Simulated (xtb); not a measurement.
Here is a job for xtb.
```
$ xtb mol.xyz --gfn 0 --chrg 0 --uhf 1 --json

# file mol.xyz
8

O     -0.00434124     0.04793050     1.16904018
C      0.01699507     1.22054995     0.39478422
C     -0.01760528    -1.04457952     0.36698234
C      0.01553600     0.75294446    -0.91996930
C     -0.00610386    -0.66403323    -0.93846348
H     -0.03459745    -2.01935969     0.83917224
H      0.02893664     1.37399554    -1.81376634
H     -0.01254091    -1.32736979    -1.79773000
```

Q: What is the computed total energy (GFN0-xTB (xtb 6.7.1))?

A: -13.2310 Eh

Q: What is the computed partial charges in atom order (GFN0-xTB)?

A: O1 -0.27, C2 0.06, C3 0.12, C4 -0.05, C5 -0.16, H6 0.08, H7 0.10, H8 0.11
